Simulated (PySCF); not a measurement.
Isomers of C5H7F, mass 86.053 u with the commonest isotopes. Computed with PBE0-D3(BJ)/def2-SVP geometry optimisation, gas phase in PySCF 2.14.0. One conformer each, none proved a minimum here; rigid rotors.

Problem. Order these by out-of-plane moment Σ m c² = (Ia + Ib − Ic)/2, largest first.
A. `[F:1][C@H:2]1[CH:3]=[CH:4][CH2:5][CH2:6]1` with F1–C2–C3–C4 134°, C3–C4–C5–C6 -12°, C4–C5–C6–C2 19°, F1–C2–C6–C5 -141°
B. `F[C@@H]1C[C@@H]2C[C@@H]21`
C. `[CH2:1]=[C:2]=[C:3]([CH3:4])[CH2:5][F:6]` with C2–C3–C5–F6 -125°
D. `[CH2:1]=[C:2]([CH3:3])[C:4](=[CH2:5])[F:6]` with C1–C2–C4–C5 179°
E. `[F:1][C:2]1=[CH:3][CH2:4][CH2:5][CH2:6]1` with C2–C3–C4–C5 -13°, C3–C4–C5–C6 20°, C4–C5–C6–C2 -20°, F1–C2–C6–C5 -170°
F. `[CH2:1]=[CH:2][CH2:3]/[CH:4]=[CH:5]/[F:6]` with C1–C2–C3–C4 120°, C2–C3–C4–C5 -120°

Solution. B (23.97 u·Å²), F (16.16 u·Å²), C (12.63 u·Å²), A (9.23 u·Å²), E (5.51 u·Å²), D (1.59 u·Å²).

Problem. Order these by radius of gyration √(Σ m r²/M), largest first.
A. `[F:1][C@H:2]1[CH:3]=[CH:4][CH2:5][CH2:6]1` with F1–C2–C3–C4 134°, C3–C4–C5–C6 -12°, C4–C5–C6–C2 19°, F1–C2–C6–C5 -141°
B. `[CH2:1]=[CH:2][CH2:3]/[CH:4]=[CH:5]/[F:6]` with C1–C2–C3–C4 120°, C2–C3–C4–C5 -120°
C. `[CH2:1]=[CH:2][C:3](=[CH2:4])[CH2:5][F:6]` with C1–C2–C3–C4 179°, C2–C3–C5–F6 -179°
D. `F[C@@H]1C[C@@H]2C[C@@H]21`
E. `[CH2:1]=[C:2]([CH3:3])[C:4](=[CH2:5])[F:6]` with C1–C2–C4–C5 179°
F. `[CH2:1]=[C:2]=[C:3]([CH3:4])[CH2:5][F:6]` with C2–C3–C5–F6 -125°
G. `[F:1][C:2]1=[CH:3][CH2:4][CH2:5][CH2:6]1` with C2–C3–C4–C5 -13°, C3–C4–C5–C6 20°, C4–C5–C6–C2 -20°, F1–C2–C6–C5 -170°

Solution. B (2.119 Å), F (1.861 Å), C (1.806 Å), E (1.689 Å), G (1.618 Å), A (1.593 Å), D (1.506 Å).

Problem. Order these by rotational constant C, largest first.
A. `[F:1][C@H:2]1[CH:3]=[CH:4][CH2:5][CH2:6]1` with F1–C2–C3–C4 134°, C3–C4–C5–C6 -12°, C4–C5–C6–C2 19°, F1–C2–C6–C5 -141°
B. `[CH2:1]=[C:2]([CH3:3])[C:4](=[CH2:5])[F:6]` with C1–C2–C4–C5 179°
C. `[CH2:1]=[C:2]=[C:3]([CH3:4])[CH2:5][F:6]` with C2–C3–C5–F6 -125°
D. `[CH2:1]=[CH:2][CH2:3]/[CH:4]=[CH:5]/[F:6]` with C1–C2–C3–C4 120°, C2–C3–C4–C5 -120°
E. `F[C@@H]1C[C@@H]2C[C@@H]21`
F. `[F:1][C:2]1=[CH:3][CH2:4][CH2:5][CH2:6]1` with C2–C3–C4–C5 -13°, C3–C4–C5–C6 20°, C4–C5–C6–C2 -20°, F1–C2–C6–C5 -170°
G. `[CH2:1]=[CH:2][C:3](=[CH2:4])[CH2:5][F:6]` with C1–C2–C3–C4 179°, C2–C3–C5–F6 -179°

Solution. E (2950 MHz), A (2417 MHz), F (2301 MHz), B (2071 MHz), G (1812 MHz), C (1772 MHz), D (1365 MHz).

```json
{"SMILES": "C=CC/C=C/F", "point group": "C1", "Ia (u·Å²)": "44.11", "Ib (u·Å²)": "358.51", "Ic (u·Å²)": "370.30", "κ": "-0.99", "μa (D)": "1.14", "μb (D)": "0.37", "μc (D)": "0.60"}
{"SMILES": "C=C(C)C(=C)F", "point group": "Cs", "Ia (u·Å²)": "98.45", "Ib (u·Å²)": "148.76", "Ic (u·Å²)": "244.03", "κ": "-0.13", "μa (D)": "1.23", "μb (D)": "0.98", "μc (D)": "0.01"}
{"SMILES": "FC1=CCCC1", "point group": "–", "Ia (u·Å²)": "70.22", "Ib (u·Å²)": "160.48", "Ic (u·Å²)": "219.68", "κ": "-0.65", "μa (D)": "1.44", "μb (D)": "0.32", "μc (D)": "0.12"}
{"SMILES": "F[C@@H]1C[C@@H]2C[C@@H]21", "point group": "C1", "Ia (u·Å²)": "76.66", "Ib (u·Å²)": "142.58", "Ic (u·Å²)": "171.31", "κ": "-0.67", "μa (D)": "1.50", "μb (D)": "0.72", "μc (D)": "0.89"}
{"SMILES": "C=C=C(C)CF", "point group": "C1", "Ia (u·Å²)": "83.53", "Ib (u·Å²)": "226.97", "Ic (u·Å²)": "285.26", "κ": "-0.79", "μa (D)": "1.13", "μb (D)": "0.24", "μc (D)": "1.01"}
{"SMILES": "F[C@H]1C=CCC1", "point group": "C1", "Ia (u·Å²)": "72.40", "Ib (u·Å²)": "155.13", "Ic (u·Å²)": "209.06", "κ": "-0.63", "μa (D)": "1.86", "μb (D)": "0.17", "μc (D)": "0.73"}
{"SMILES": "C=CC(=C)CF", "point group": "Cs", "Ia (u·Å²)": "79.07", "Ib (u·Å²)": "203.12", "Ic (u·Å²)": "278.98", "κ": "-0.70", "μa (D)": "1.48", "μb (D)": "0.22", "μc (D)": "0.00"}
```

Run times: 7 timed runs behind this (PBE0-D3(BJ)/def2-SVP geometry optimisation; inputs of 13 atoms) took 19 to 47 s of wall time each (median 33 s), on one thread of Arm Neoverse V1 or Arm Neoverse V2 (where recorded). Some hosts were shared with other jobs, which can slow a run.
